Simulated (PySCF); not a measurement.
**AlH3Cl− (SMILES [AlH3-][Cl]): CISD/STO-3G**

Aim: the energy change on altering one bond length of AlH3Cl− at CISD/STO-3G, from 2 runs. 

The results are computed with PySCF 2.14.0.

12 further runs of the same task are left out: 1 that didn't finish, 11 set aside as unsound or not needed.

**1. Starting point**

AlH3Cl− has 5 atoms, charge -1, and is taken as a singlet. SMILES: `[AlH3-][Cl]`. Geometry: a GFN2-xTB relaxation, a rough one for these elements and not checked as a minimum.

Bond lengths: Al1–Cl2 2.098 Å, Al1–H3 1.609 Å, Al1–H4 1.608 Å, Al1–H5 1.608 Å. Angles: Cl2–Al1–H3 107.0°, Cl2–Al1–H4 107.0°, Cl2–Al1–H5 107.1°, H3–Al1–H4 111.8°, H3–Al1–H5 111.7°, H4–Al1–H5 111.8°.

**2. A single-point energy at CISD/STO-3G**

File run.py:

```python
from pyscf import gto, scf, ci

molecule = gto.M(
    atom='''
Al     0.206283    -0.000831    -0.155902
Cl    -2.953113    -0.003987     2.237908
H      0.427248     2.793941    -1.330726
H     -0.302715    -2.090812    -2.302253
H      2.622297    -0.698329     1.550955
''',
    max_memory=1860,
    unit='bohr',
    verbose=3,
    basis='sto-3g',
    charge=-1,
)

myscf = scf.RHF(molecule)
myscf.conv_tol = 1e-10
myscf.kernel()
if not myscf.converged:
    myscf = myscf.newton().run(myscf.mo_coeff, myscf.mo_occ)

cisd = ci.CISD(myscf, frozen=10)
cisd.kernel()
etot = cisd.e_tot
print('E = %.10f Eh' % etot)
```

Started as:

```bash
$ OMP_NUM_THREADS=1 python run.py
```

The program printed:

```text
converged SCF energy = -695.309688174912
E(RCISD) = -695.3606385816314  E_corr = -0.05095040671967439
E = -695.3606385816 Eh
```

Run time: 1 s. Hardware: 1 thread of Arm Neoverse N1, shared host; peak memory 0.1 GiB.

**3. The distorted shape, same level**

File start.xyz:

```xyz
5

Al     0.085778    -0.296180     0.041819
Cl    -1.586102    -0.297850     1.308569
H      0.226090     1.478490    -0.704190
H     -0.183572    -1.402150    -1.093981
H      1.364278    -0.665280     0.945049
```

File run.py:

```python
from pyscf import gto, ci

mol = gto.M(
    atom='start.xyz',
    spin=0,
    max_memory=1860,
    charge=-1,
    verbose=3,
    basis='sto-3g',
)

calc0 = mol.RHF()
calc0.conv_tol = 1e-10
calc0.kernel()
if not calc0.converged:
    calc0 = calc0.newton().run(calc0.mo_coeff, calc0.mo_occ)

cisd = ci.CISD(calc0, frozen=10)
cisd.kernel()
e_final = cisd.e_tot
print('E(%s) = %.9f' % ('CISD', e_final))
```

Started as:

```bash
$ OMP_NUM_THREADS=1 python run.py
```

The program printed:

```text
converged SCF energy = -695.262479770188
E(RCISD) = -695.3208869461424  E_corr = -0.05840717595412592
E(CISD) = -695.320886946
```

It took 1.1 s on 1 thread of Arm Neoverse N1, shared host; peak memory 0.12 GiB.

**4. Results**

At CISD/STO-3G, 10 core orbitals frozen:

| quantity | value |
| --- | --- |
| first shape: total energy | -695.36064 Eh |
| first shape: HOMO energy (Hartree–Fock orbitals) | -2.14 eV |
| first shape: LUMO energy (Hartree–Fock orbitals) | 20.19 eV |
| first shape: HOMO–LUMO gap (to an unbound level, set by the basis) | 22.32 eV |
| first shape: correlation energy (10 core orbitals frozen) | -51.0 mEh |
| distorted shape: total energy | -695.32089 Eh |
| distorted shape: HOMO energy (Hartree–Fock orbitals) | -1.23 eV |
| distorted shape: LUMO energy (Hartree–Fock orbitals) | 17.77 eV |
| distorted shape: HOMO–LUMO gap (to an unbound level, set by the basis) | 19.00 eV |
| distorted shape: correlation energy (10 core orbitals frozen) | -58.4 mEh |
| energy change with the Al1–H3 bond stretched from 1.609 to 1.930 Å | 1.082 eV |

**Reading.** With the Al1–H3 bond stretched from 1.609 to 1.930 Å the energy rises by 1.08 eV (104 kJ/mol). The first shape isn't relaxed at this level, so the change isn't measured from a minimum. The minimal basis adds a large error of its own. Mulliken charges (first shape) of the mean-field density run from -0.67 on Cl2 to +0.82 on Al1. Mulliken charges (distorted shape) of the mean-field density run from -0.65 on Cl2 to +0.83 on Al1; they depend strongly on the basis.
